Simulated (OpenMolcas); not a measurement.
**[BH3]− (SMILES [BH3-]), step by step**

We compute a series of 9 runs (ROHF/3-21G, CASSCF(7,7)/3-21G, CASPT2(7,7)/3-21G, CASPT2[IPEA 0](7,7)/3-21G, SC-NEVPT2(7,7)/3-21G, PC-NEVPT2(7,7)/3-21G, MC-PDFT[tPBE](7,7)/3-21G, MRCI(7,7)/3-21G, and more) of [BH3]−. 

The calculation is run with OpenMolcas 26.06.

1 further run of the same task is left out (set aside as unsound or not needed).

### 1 The structure to begin with

[BH3]− has 4 atoms, charge -1, and is taken as a doublet. SMILES: `[BH3-]`. The B1–H3 distance was set to 1.567 Å, away from the relaxed value.

Bond lengths: B1–H2 1.254 Å, B1–H4 1.254 Å. Angles: H2–B1–H4 111.5°. A long bond or contact: B1–H3 1.567 Å.

### 2 The energy at ROHF/3-21G (run 1)

File step1.inp:

```
>>> EXPORT MOLCAS_PRINT=2

&GATEWAY
 BASLIB=$CurrDir
 COORD
 4
 angstrom
 B        0.257854       0.243631      -0.321855
 H        1.024504       0.733521       0.540435
 H       -0.279230      -1.161080       0.118390
 H       -0.680846       1.026821      -0.601135
 BASIS=3-21G
 GROUP=NoSym

&SEWARD

&SCF
 UHF
 CHARGE=-1
 SPIN=2
 PRORBITALS=1 1

&RASSCF
 FILEORB=$Project.UnaOrb
 SPIN=2
 NACTEL=1 0 0
 INACTIVE=4
 RAS2=1
 OUTORBITALS=Canonical
 ORBLISTING=Nothing
```

The basis set 3-21G is read from a file made from the Basis Set Exchange's data (not shown).

Command:

```
$ export MOLCAS_MEM=1860
$ pymolcas step1.inp > step1.log
```

The program printed, shortened:

```text
--- Start Module: gateway ---
[...]
--- Stop Module: gateway /rc=_RC_ALL_IS_WELL_ ---
[...]
      Basis functions           15
[...]
--- Start Module: scf ---
[...]
       Convergence after  14 Iterations
[...]
::    Total SCF energy                                -26.1612618886
[...]
      Total spin, S                                     0.5068022967
[...]
--- Stop Module: scf /rc=_RC_ALL_IS_WELL_ ---
--- Start Module: rasscf ---
[...]
      Number of active orbitals                  1
[...]
      Spin quantum number                      0.5
[...]
      Active orbitals                            1
[...]
      Number of CSFs                             1
[...]
      Number of root(s) required                 1
[...]
      Convergence after  7 iterations
[...]
      printout of CI-coefficients larger than  0.05 for root  1
      energy=     -26.159633
      conf/sym  1     Coeff  Weight
             1  u   1.00000 1.00000
      Natural orbitals and occupation numbers for root  1
      sym 1:   1.000000
      ************************************************************************************************************************
      *                                                    Final results                                                     *
[...]
::    RASSCF root number  1 Total energy:    -26.15963300
[...]
      Total electronic charge=    9.000000
      Total            charge=   -1.000000
[...]
      Dipole Moment (debye):
      Origin of the operator (angstrom)=    0.2069    0.2342   -0.2484
                   X=  2.6740E-01               Y=  9.3085E-01               Z= -1.5709E-01           Total=  9.8115E-01
      Center of Charge (angstrom)
[...]
--- Stop Module: rasscf /rc=_RC_ALL_IS_WELL_ ---
[...]
```

Run time: 1.5 s. Hardware: 1 thread of Intel Xeon 6975P-C (Granite Rapids), shared host; peak memory 0.37 GiB.

### 3 A single-point energy at CASSCF(7,7)/3-21G (run 2)

File step2.input:

```
* BH3 CASSCF

&GATEWAY
  BasLib
  $CurrDir
  Coord
  4
  angstrom
  B        0.257854       0.243631      -0.321855
  H        1.024504       0.733521       0.540435
  H       -0.279230      -1.161080       0.118390
  H       -0.680846       1.026821      -0.601135
  Basis
  3-21G
  Group
  NoSym

&SEWARD

&RASSCF
  FileOrb
  $CurrDir/step1.RasOrb
  Spin
  2
  Nactel
  7 0 0
  Inactive
  1
  Ras2
  7
  OrbListing
  Nothing
  OrbAppear
  Compact
```

The basis set 3-21G is read from a file made from the Basis Set Exchange's data (not shown).

Command:

```
$ export MOLCAS_MEM=1860
$ pymolcas step2.input > step2.log
```

The program printed, shortened:

```text
--- Start Module: gateway ---
[...]
--- Stop Module: gateway /rc=_RC_ALL_IS_WELL_ ---
--- Start Module: seward ---
[...]
      Basis functions           15
--- Stop Module: seward /rc=_RC_ALL_IS_WELL_ ---
--- Start Module: rasscf ---
[...]
      Number of active orbitals                  7
[...]
      Spin quantum number                      0.5
[...]
      Active orbitals                            7
[...]
      Number of CSFs                           784
[...]
      Number of root(s) required                 1
[...]
      Convergence after 11 iterations
[...]
      printout of CI-coefficients larger than  0.05 for root  1
      energy=     -26.211425
      conf/sym  1111111     Coeff  Weight
             1  222u000   0.97694 0.95442
            80  220u200   0.12816 0.01642
           110  202u020   0.06253 0.00391
           123  ud2u0ud  -0.06425 0.00413
      Natural orbitals and occupation numbers for root  1
      sym 1:   1.981467   1.975413   1.957254   1.000504   0.042895   0.020707   0.021761
      ************************************************************************************************************************
      *                                                    Final results                                                     *
[...]
::    RASSCF root number  1 Total energy:    -26.21142486
[...]
      Total electronic charge=    9.000000
      Total            charge=   -1.000000
[...]
      Dipole Moment (debye):
      Origin of the operator (angstrom)=    0.2069    0.2342   -0.2484
                   X=  1.6509E-01               Y=  7.4503E-01               Z= -5.2637E-02           Total=  7.6492E-01
      Center of Charge (angstrom)
[...]
--- Stop Module: rasscf /rc=_RC_ALL_IS_WELL_ ---
[...]
```

Run time: 1.4 s. Hardware: 1 thread of Intel Xeon 6975P-C (Granite Rapids), shared host; peak memory 0.37 GiB.

Runs 3 to 6 aren't shown in full; the table further down has their settings and results.

### 4 A single-point energy at MC-PDFT[tPBE](7,7)/3-21G (run 7)

File step7.input:

```
&GATEWAY
BasLib
$CurrDir
Coord
4
angstrom
B        0.257854       0.243631      -0.321855
H        1.024504       0.733521       0.540435
H       -0.279230      -1.161080       0.118390
H       -0.680846       1.026821      -0.601135
Basis
3-21G
Group
NoSym
&SEWARD
&RASSCF
FileOrb
$CurrDir/step2.RasOrb
Spin
2
Nactel
7 0 0
Inactive
1
Ras2
7
OrbListing
Nothing
OrbAppear
Compact
&MCPDFT
KSDFT
T:PBE
```

The basis set 3-21G is read from a file made from the Basis Set Exchange's data (not shown).

Command:

```
$ export MOLCAS_MEM=1860
$ pymolcas step7.input > step7.log
```

The program printed, shortened:

```text
--- Start Module: gateway ---
[...]
--- Stop Module: gateway /rc=_RC_ALL_IS_WELL_ ---
[...]
      Basis functions           15
[...]
--- Start Module: rasscf ---
[...]
      Number of active orbitals                  7
[...]
      Spin quantum number                      0.5
[...]
      Active orbitals                            7
[...]
      Number of CSFs                           784
[...]
      Number of root(s) required                 1
[...]
      Convergence after  5 iterations
[...]
      printout of CI-coefficients larger than  0.05 for root  1
      energy=     -26.211425
      conf/sym  1111111     Coeff  Weight
             1  222u000  -0.97695 0.95443
            80  220u200  -0.12815 0.01642
           110  202u020  -0.06253 0.00391
           123  ud2u0ud   0.06425 0.00413
      Natural orbitals and occupation numbers for root  1
      sym 1:   1.981469   1.975417   1.957261   1.000504   0.042888   0.020704   0.021756
      ************************************************************************************************************************
      *                                                    Final results                                                     *
[...]
::    RASSCF root number  1 Total energy:    -26.21142486
[...]
      Total electronic charge=    9.000000
      Total            charge=   -1.000000
[...]
      Dipole Moment (debye):
      Origin of the operator (angstrom)=    0.2069    0.2342   -0.2484
                   X=  1.6515E-01               Y=  7.4515E-01               Z= -5.2681E-02           Total=  7.6505E-01
      Center of Charge (angstrom)
[...]
--- Stop Module: rasscf /rc=_RC_ALL_IS_WELL_ ---
--- Start Module: mcpdft ---
[...]
 ###    WARNING: Deprecation warning: KSDF should be replaced                ###
 ###    with FUNC keyword                                                    ###
 ###############################################################################
[...]
::    MCPDFT root number  1 Total energy:    -26.34001237
--- Stop Module: mcpdft /rc=_RC_ALL_IS_WELL_ ---
[...]
```

Run time: 1.5 s. Hardware: 1 thread of Intel Xeon 6975P-C (Granite Rapids), shared host; peak memory 0.37 GiB.

Run 8 isn't shown in full; the table further down has it.

### 5 A single-point energy at MRACPF(7,7)/3-21G (run 9)

File step9.inp:

```
* BH3 MR-ACPF
>>> EXPORT MOLCAS_PRINT=2
&GATEWAY
BasLib=$CurrDir
Coord
4
angstrom
B        0.257854       0.243631      -0.321855
H        1.024504       0.733521       0.540435
H       -0.279230      -1.161080       0.118390
H       -0.680846       1.026821      -0.601135
Basis=3-21G
Group=NoSym
&SEWARD
&RASSCF
FileOrb=$CurrDir/step2.RasOrb
Spin=2
Nactel=7 0 0
Inactive=1
Ras2=7
OrbListing=Nothing
OrbAppear=Compact
&MOTRA
LumOrb
Frozen=1
&GUGA
Electrons=7
Spin=2
Inactive=0
Active=7
CIAll=1
&MRCI
ACPF
```

The basis set 3-21G is read from a file made from the Basis Set Exchange's data (not shown).

Command:

```
$ export MOLCAS_MEM=1860
$ pymolcas step9.inp > step9.log
```

The program printed, shortened:

```text
--- Start Module: gateway ---
[...]
--- Stop Module: gateway /rc=_RC_ALL_IS_WELL_ ---
[...]
      Basis functions           15
[...]
      Number of active orbitals                  7
[...]
      Spin quantum number                      0.5
[...]
      Active orbitals                            7
[...]
      Number of CSFs                           784
[...]
      Number of root(s) required                 1
[...]
      Convergence after  5 iterations
[...]
      printout of CI-coefficients larger than  0.05 for root  1
      energy=     -26.211425
      conf/sym  1111111     Coeff  Weight
             1  222u000  -0.97695 0.95443
            80  220u200  -0.12815 0.01642
           110  202u020  -0.06253 0.00391
           123  ud2u0ud   0.06425 0.00413
      Natural orbitals and occupation numbers for root  1
      sym 1:   1.981469   1.975417   1.957261   1.000504   0.042888   0.020704   0.021756
      ************************************************************************************************************************
      *                                                    Final results                                                     *
[...]
::    RASSCF root number  1 Total energy:    -26.21142486
[...]
      Dipole Moment (debye):
      Origin of the operator (angstrom)=    0.2069    0.2342   -0.2484
                   X=  1.6515E-01               Y=  7.4515E-01               Z= -5.2681E-02           Total=  7.6505E-01
      Center of Charge (angstrom)
[...]
      *** WARNING: Default frozen orbitals is overwritten by user input.
      *** Default values:   1
[...]
--- Start Module: guga ---
[...]
--- Stop Module: guga /rc=_RC_ALL_IS_WELL_ ---
--- Start Module: mrci ---
[...]
       USE THE DEFAULT ACPF G-VALUE GFAC=  0.28571428571428570
[...]
      Total electronic charge=    9.000000
      Total            charge=   -1.000000
[...]
  ACPF State   1     Total energy:    -26.24349556
[...]
--- Stop Module: mrci /rc=_RC_ALL_IS_WELL_ ---
[...]
```

Run time: 5.7 s. Hardware: 1 thread of Intel Xeon 6975P-C (Granite Rapids), shared host; peak memory 0.37 GiB.

### 6 The series

| run | level | active rule | inactive | energy (Eh) | wall time |
| --- | --- | --- | --- | --- | --- |
| 1 | ROHF/3-21G | – | – | -26.159633 | 1.5 s |
| 2 | CASSCF(7,7)/3-21G | full valence | 1 | -26.211425 | 1.4 s |
| 3 | CASPT2(7,7)/3-21G | full valence | 1 | -26.236911 | 1.4 s |
| 4 | CASPT2[IPEA 0](7,7)/3-21G | full valence | 1 | -26.237654 | 1.4 s |
| 5 | SC-NEVPT2(7,7)/3-21G | full valence | 1 | -26.235143 | 1.5 s |
| 6 | PC-NEVPT2(7,7)/3-21G | full valence | 1 | -26.235491 | 1.5 s |
| 7 | MC-PDFT[tPBE](7,7)/3-21G | full valence | 1 | -26.340012 | 1.5 s |
| 8 | MRCI(7,7)/3-21G | full valence | 1 | -26.243084 | 4.5 s |
| 9 | MRACPF(7,7)/3-21G | full valence | 1 | -26.243496 | 5.7 s |

### 7 Outcome

| quantity | value |
| --- | --- |
| run 9, MRACPF(7,7)/3-21G: total energy | -26.24350 Eh |

What this shows: Below the ROHF energy at the same shape and in the same basis (3-21G): CASSCF(7,7) -51.8 mEh; CASPT2(7,7) -77.3 mEh; CASPT2[IPEA 0](7,7) -78.0 mEh; SC-NEVPT2(7,7) -75.5 mEh; PC-NEVPT2(7,7) -75.9 mEh; MRCI(7,7) -83.5 mEh. Active-space methods hold only the correlation inside their space unless a perturbation or CI step follows. All runs together took 20 s, the longest 5.7 s.
